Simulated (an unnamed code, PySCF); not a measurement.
Species: sum formula NH$_{4}$Cl, charge 0, multiplicity 1. SMILES: Cl.N
Structure (B3LYP-D3(BJ)/def2-TZVP (unnamed code) minimum search):
```xyz
6

N     -0.0162    -0.0076    -1.8900
H      0.9291     0.0057    -2.2561
H     -0.5062     0.8049    -2.2471
H     -0.4807    -0.8378    -2.2407
Cl     0.0101     0.0048     1.1842
H     -0.0014    -0.0006    -0.1579
```


Quantity: enthalpy of formation at 298 K (from the atomisation energy, B3LYP-D3(BJ)/def2-TZVP harmonic zero-point and thermal terms from PySCF, and the atoms' enthalpies of formation in the G2/97 table; no spin-orbit terms, and no core term in the frozen-core levels), in eV. Valence correlation only, unless marked. UHF or UKS for open shells. No spin-orbit coupling. Non-relativistic. FCI takes restricted orbitals. The coupled-cluster limit lacks core correlation, which all-electron functionals hold. CBS(X,Y): correlation extrapolated as X^-3; Hartree-Fock from the larger set.

```
level                           program  enthalpy of formation at 298 K (eV)
-----------------------  --------------  -----------------------------------
B3LYP-D3(BJ)/def2-TZVPD  unnamed + dftd3                                -1.84
```

### Question
Predict the CCSD(T)/CBS(cc-pV(T+d)Z,cc-pV(Q+d)Z) result (unnamed code).

### Answer
-1.77 eV, so B3LYP-D3(BJ)/def2-TZVPD differs from it by -0.07 eV.
